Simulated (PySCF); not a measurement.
A molecule has these computed properties:

```
Quantity                                                                                             Value
----------------------------------------------------------------------------------------------  ----------
orbital gap (r2SCAN/def2-TZVPD, PySCF; gas phase, geometry PBE-D3(BJ)/def2-SVP)                    2.84 eV
highest occupied level (r2SCAN/def2-TZVPD, PySCF; gas phase, geometry PBE-D3(BJ)/def2-SVP)       -14.53 eV
mean static polarisability (r2SCAN/def2-TZVPD, PySCF; gas phase, geometry PBE-D3(BJ)/def2-SVP)  48.3 bohr³
orbital gap (PBE/def2-TZVPD, PySCF; gas phase, geometry PBE-D3(BJ)/def2-SVP)                       2.43 eV
mean static polarisability (PBE/def2-TZVPD, PySCF; gas phase, geometry PBE-D3(BJ)/def2-SVP)     49.3 bohr³
highest occupied level (PBE/def2-TZVPD, PySCF; gas phase, geometry PBE-D3(BJ)/def2-SVP)          -14.19 eV
```

Question: To which candidate do these values belong?
A. COS (SMILES O=C=S)
B. ClMoO2+ (SMILES [O]=[Mo+](=[O])[Cl])
C. HClMg (SMILES [MgH][Cl])
D. F3MoO+ (SMILES [O]=[Mo+]([F])([F])[F])

Answer: B, ClMoO2+ (SMILES [O]=[Mo+](=[O])[Cl]). The others differ: COS (SMILES O=C=S) has orbital gap 5.55 eV (PBE/def2-TZVPD, PySCF; gas phase, geometry B3LYP-D3(BJ)/def2-TZVP) and highest occupied level -7.48 eV (PBE/def2-TZVPD, PySCF; gas phase, geometry B3LYP-D3(BJ)/def2-TZVP); F3MoO+ (SMILES [O]=[Mo+]([F])([F])[F]) has orbital gap 5.19 eV (PBE/def2-TZVPD, PySCF; gas phase, geometry r2SCAN-D4/def2-SVP) and orbital gap 5.59 eV (r2SCAN/def2-TZVPD, PySCF; gas phase, geometry r2SCAN-D4/def2-SVP); HClMg (SMILES [MgH][Cl]) has orbital gap 6.11 eV (r2SCAN/def2-TZVPD, PySCF; gas phase, geometry r2SCAN-D4/def2-TZVPD) and highest occupied level -7.32 eV (r2SCAN/def2-TZVPD, PySCF; gas phase, geometry r2SCAN-D4/def2-TZVPD).
